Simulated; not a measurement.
Born–Oppenheimer molecular dynamics of BFH$_{3}$N (6 atoms, charge 0, multiplicity 1). It starts at the highest image of a converged band. Of that band: Neighbouring images differ by up to 1.8 eV, so the band resolves the path poorly. A vibrational analysis at the climbing image gives one clearly imaginary mode, 848i cm⁻¹: a first-order saddle point.

The calculation used RKS B3LYP-D4/def2-SVP.

```yaml
ensemble: NVE (velocity Verlet)
time_step: 0.5 fs
steps_asked: 200
starting_velocities_drawn_for: 100 K
seed: 3604
```

Frames 5 fs apart, positions in Å, forces in eV/Å.

Velocities at 40 fs (Å/ps):

```
B 21.49 9.13 -11.03
H -86.87 -64.56 98.07
F -8.27 -1.36 -1.64
N 0.12 0.46 4.49
H 8.53 -4.85 -6.85
H 2.10 -9.16 -4.42
```

```xyz
6
Properties=species:S:1:pos:R:3:forces:R:3 time_fs=40 energy_less_start_eV=-1.536 T=3070
B -0.332 -0.236 0.356 4.71 1.84 -1.31
H 0.420 -0.465 1.295 -2.06 -0.66 0.38
F 1.341 0.414 -0.096 -3.70 -0.94 -0.16
N -1.338 -0.081 -0.592 0.75 -0.51 1.08
H -2.291 -0.450 -0.546 0.42 0.18 0.04
H -1.032 0.269 -1.498 -0.12 0.10 -0.04
6
Properties=species:S:1:pos:R:3:forces:R:3 time_fs=45 energy_less_start_eV=-2.971 T=5840
B -0.170 -0.175 0.301 1.89 0.06 1.45
H -0.246 -0.782 1.645 0.29 1.50 -3.21
F 1.271 0.399 -0.103 -5.12 -1.87 0.99
N -1.322 -0.079 -0.565 3.18 0.34 0.28
H -2.249 -0.480 -0.553 0.07 -0.19 0.60
H -1.052 0.228 -1.499 -0.32 0.17 -0.10
6
Properties=species:S:1:pos:R:3:forces:R:3 time_fs=50 energy_less_start_eV=-2.552 T=5028
B 0.022 -0.113 0.270 -8.95 -2.80 1.29
H -0.850 -0.803 1.362 3.44 1.25 -0.83
F 1.145 0.363 -0.099 1.66 0.51 -0.13
N -1.255 -0.072 -0.533 3.49 0.94 -1.21
H -2.158 -0.538 -0.427 0.65 -0.01 0.68
H -1.145 0.223 -1.515 -0.28 0.11 0.20
6
Properties=species:S:1:pos:R:3:forces:R:3 time_fs=55 energy_less_start_eV=-2.028 T=4007
B 0.020 -0.115 0.274 -8.70 -1.93 -0.96
H -0.706 -0.568 0.941 0.70 -2.39 6.11
F 1.047 0.338 -0.101 9.21 3.40 -1.86
N -1.137 -0.051 -0.523 -1.60 0.36 -3.05
H -1.930 -0.593 -0.161 0.19 0.54 -0.55
H -1.294 0.247 -1.500 0.20 0.02 0.31
6
Properties=species:S:1:pos:R:3:forces:R:3 time_fs=60 energy_less_start_eV=-2.680 T=5278
B -0.145 -0.158 0.274 9.06 -0.22 7.08
H -0.271 -0.723 1.615 0.21 1.10 -2.98
F 1.046 0.348 -0.121 1.06 -0.18 1.06
N -1.049 -0.026 -0.561 -8.63 -1.05 -3.45
H -1.708 -0.553 -0.003 -1.98 -0.10 -0.81
H -1.397 0.286 -1.432 0.28 0.45 -0.90
6
Properties=species:S:1:pos:R:3:forces:R:3 time_fs=65 energy_less_start_eV=-1.407 T=2821
B -0.156 -0.192 0.364 5.48 1.74 -0.19
H 0.131 -0.823 2.051 -1.23 1.17 -3.70
F 1.066 0.358 -0.129 -1.02 -1.08 1.93
N -1.085 -0.021 -0.641 -3.58 -2.42 3.24
H -1.854 -0.480 -0.079 -0.49 0.61 -1.73
H -1.414 0.407 -1.507 0.85 -0.02 0.44
6
Properties=species:S:1:pos:R:3:forces:R:3 time_fs=70 energy_less_start_eV=-3.291 T=6437
B -0.040 -0.193 0.467 -0.48 1.77 -4.79
H 0.248 -0.642 1.609 -1.44 0.07 -1.01
F 1.076 0.356 -0.114 -0.56 -0.46 0.96
N -1.185 -0.051 -0.678 0.96 -1.08 3.86
H -2.155 -0.316 -0.476 0.40 -0.14 0.23
H -1.244 0.540 -1.522 1.12 -0.17 0.75
6
Properties=species:S:1:pos:R:3:forces:R:3 time_fs=75 energy_less_start_eV=-2.776 T=5440
B 0.052 -0.135 0.418 -7.06 -2.59 -0.35
H 0.162 -0.712 1.522 -0.62 0.47 -0.84
F 1.081 0.350 -0.089 3.10 1.82 -1.72
N -1.274 -0.099 -0.654 3.94 1.64 1.02
H -2.309 -0.151 -0.860 1.61 -0.21 1.31
H -0.856 0.598 -1.339 -0.97 -1.13 0.59
6
Properties=species:S:1:pos:R:3:forces:R:3 time_fs=80 energy_less_start_eV=-1.054 T=2142
B -0.008 -0.100 0.297 -5.72 -4.37 3.76
H 0.034 -0.950 1.836 -0.14 1.94 -3.31
F 1.119 0.363 -0.081 1.14 0.91 -0.97
N -1.292 -0.125 -0.602 6.57 0.78 2.56
H -2.208 -0.038 -0.980 -0.93 -0.17 0.55
H -0.647 0.469 -1.102 -0.92 0.93 -2.59
6
Properties=species:S:1:pos:R:3:forces:R:3 time_fs=85 energy_less_start_eV=-3.112 T=6088
B -0.180 -0.158 0.262 5.89 -0.81 4.79
H -0.138 -0.737 1.375 -0.11 0.58 -0.79
F 1.169 0.387 -0.086 -3.60 -1.10 0.21
N -1.216 -0.130 -0.527 -1.40 3.18 -6.45
H -2.167 0.006 -0.891 0.28 -0.87 1.49
H -0.698 0.432 -1.312 -1.06 -0.99 0.74
6
Properties=species:S:1:pos:R:3:forces:R:3 time_fs=90 energy_less_start_eV=-3.264 T=6378
B -0.234 -0.208 0.272 10.25 0.46 6.50
H -0.318 -0.698 1.397 0.17 0.32 -0.56
F 1.179 0.398 -0.089 -3.99 -1.94 0.79
N -1.156 -0.087 -0.549 -7.16 1.22 -6.59
H -2.173 -0.130 -0.499 0.35 -0.55 0.64
H -0.938 0.263 -1.462 0.40 0.49 -0.78
6
Properties=species:S:1:pos:R:3:forces:R:3 time_fs=95 energy_less_start_eV=-2.065 T=4091
B -0.098 -0.214 0.331 0.22 1.56 -1.07
H -0.432 -0.883 1.919 0.89 1.57 -3.68
F 1.140 0.386 -0.081 -2.43 -1.93 1.62
N -1.193 -0.026 -0.657 0.30 -1.66 3.35
H -2.056 -0.351 -0.067 1.32 0.78 -2.67
H -1.157 0.132 -1.719 -0.29 -0.33 2.46
```

Of the whole run (100 fs, mean temperature of the second half 4313 K): The conserved energy stayed within 4.8 meV per atom of its start (net change -1.2 meV per atom), so there is no drift, though single steps change it by up to 28 meV in the whole system, a sign of fast motions only just resolved. The kinetic energy rose, since the run started high on the potential surface and went downhill. A run of 0.1 ps of so small a system gives no equilibrium averages. The orbitals stay closed-shell, which can raise the energy where a bond breaks towards radicals; this wasn't checked here.

Time of the run: 4 min on 1 thread of Arm Neoverse V1 (shared host), peak memory 0.097 GiB.
